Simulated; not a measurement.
A first try at a single point in a Gaussian basis of C₃H₃ClS, SMILES CC(Cl)=C=S, using the program's Python interface.

`energy_c3h3cls.py`
```python
from pathlib import Path

import dft as az
import numpy as np

GEOMETRY = """
C    -1.00460   -0.28540    0.12450
C     0.28260    0.44520   -0.01150
Cl    0.22560    2.16060    0.10680
C     1.45560   -0.07310   -0.21160
S     3.07150   -0.81500   -0.48900
H    -1.45970   -0.08870    1.10070
H    -0.86170   -1.36760    0.03460
H    -1.70920    0.02410   -0.65440
"""

system = az.Crystal.molecule()
for line in GEOMETRY.strip().splitlines():
    symbol, *xyz = line.split()
    system = system.atom(symbol, [float(v) for v in xyz])

setup = (
    system.calculation()
    .basis(gaussian="def2-TZVP")
    .functional("pbe0")
    .spin("collinear", total=2)
    .forces()
    .orbitals()
)
res = setup.run(threads=1, runs_dir="runs")
summary = res.report

for key in ("converged", "free_energy_ev", "reference_energy_ev", "n_frozen", "n_occupied", "n_virtual"):
    print(f"{key:22s} {summary[key]}")

symbols = [site.symbol for site in system.cartesian_sites]
forces = np.array(summary["forces_ev_ang"])
print("largest force", round(float(np.linalg.norm(forces, axis=1).max()), 4), "eV/A, rms", round(float(np.sqrt((forces ** 2).mean())), 4))

charges = summary["charge_distribution"]
print("dipole moment", round(4.803205 * float(np.linalg.norm(charges["dipole_moment_e_ang"])), 3), "D")
print("Mulliken:", [(s, round(q, 3)) for s, q in zip(symbols, charges["mulliken_charges_e"])])

lines = Path(summary["orbitals_path"]).read_text().splitlines()
field_of = lambda key: [line.split("=")[1].strip() for line in lines if line.startswith(key)]
orbitals = [(27.211386 * float(e), s, float(n)) for e, s, n in zip(field_of("Ene="), field_of("Spin="), field_of("Occup="))]
homo = max(e for e, _, n in orbitals if n > 0.5)
lumo = min(e for e, _, n in orbitals if n < 0.5)
for e, spin, n in sorted(orbitals):
    if homo - 10 < e < lumo + 5:
        print(f"{spin:6s} {e:10.3f} eV  occupation {n:.0f}")
```

```console
$ python energy_c3h3cls.py
converged              True
free_energy_ev         -26504.43020687541
reference_energy_ev    -26504.43020687541
n_frozen               0
n_occupied             [28, 26]
n_virtual              [157, 159]
largest force 6.6354 eV/A, rms 1.7309
dipole moment 2.174 D
Mulliken: [('C', -0.345), ('C', 0.128), ('Cl', -0.055), ('C', -0.155), ('S', -0.026), ('H', 0.149), ('H', 0.154), ('H', 0.149)]
Alpha     -14.943 eV  occupation 1
Beta      -14.559 eV  occupation 1
Alpha     -13.431 eV  occupation 1
Alpha     -13.068 eV  occupation 1
Beta      -12.948 eV  occupation 1
Beta      -12.734 eV  occupation 1
Alpha     -12.442 eV  occupation 1
Beta      -11.958 eV  occupation 1
Alpha     -11.428 eV  occupation 1
Beta      -11.193 eV  occupation 1
Alpha     -10.761 eV  occupation 1
Beta      -10.291 eV  occupation 1
Alpha      -9.461 eV  occupation 1
Alpha      -9.399 eV  occupation 1
Beta       -9.280 eV  occupation 1
Alpha      -8.819 eV  occupation 1
Beta       -8.161 eV  occupation 1
Beta       -7.719 eV  occupation 1
Alpha      -7.455 eV  occupation 1
Alpha      -5.496 eV  occupation 1
Beta       -4.490 eV  occupation 0
Beta       -1.805 eV  occupation 0
Alpha      -0.320 eV  occupation 0
Alpha       0.049 eV  occupation 0
Beta        0.503 eV  occupation 0
```

The script ran to its end, but the result can't be trusted. Why?

The fault: the spin state is higher than the ground state's. The change:

```diff
--- before
+++ after
@@ -25,3 +25,2 @@
     .functional("pbe0")
-    .spin("collinear", total=2)
     .forces()
```

The mended script runs so:

Output of `python energy_c3h3cls.py`:
```text
converged              True
free_energy_ev         -26505.597695585577
reference_energy_ev    -26505.597695585577
n_frozen               0
n_occupied             [27, 27]
n_virtual              [158, 158]
largest force 6.8426 eV/A, rms 1.9428
dipole moment 2.375 D
Mulliken: [('C', -0.355), ('C', 0.091), ('Cl', -0.059), ('C', -0.037), ('S', -0.087), ('H', 0.149), ('H', 0.15), ('H', 0.149)]
Alpha     -14.835 eV  occupation 2
Alpha     -13.280 eV  occupation 2
Alpha     -12.949 eV  occupation 2
Alpha     -12.371 eV  occupation 2
Alpha     -11.465 eV  occupation 2
Alpha     -10.662 eV  occupation 2
Alpha      -9.521 eV  occupation 2
Alpha      -8.968 eV  occupation 2
Alpha      -8.362 eV  occupation 2
Alpha      -6.678 eV  occupation 2
Alpha      -3.289 eV  occupation 0
Alpha      -0.156 eV  occupation 0
Alpha       0.241 eV  occupation 0
Alpha       1.259 eV  occupation 0
Alpha       1.512 eV  occupation 0
```

Total energies depend on the basis set; only differences at equal settings carry meaning. The geometry is a force-field or estimated start, not a minimum of this method, and the basis set is short of its limit. Alpha marks a spatial orbital of a restricted run, filled by both spins. Levels such as HOMO and LUMO are orbital energies: with these approximate functionals they aren't the ionisation energy and electron affinity, and their gap isn't the fundamental gap. Hardware and time: 10 s on 1 thread of Arm Neoverse V1 (shared host), peak memory 0.49 GiB.

(Lines on the test bed's own set-up are left out of the output.)
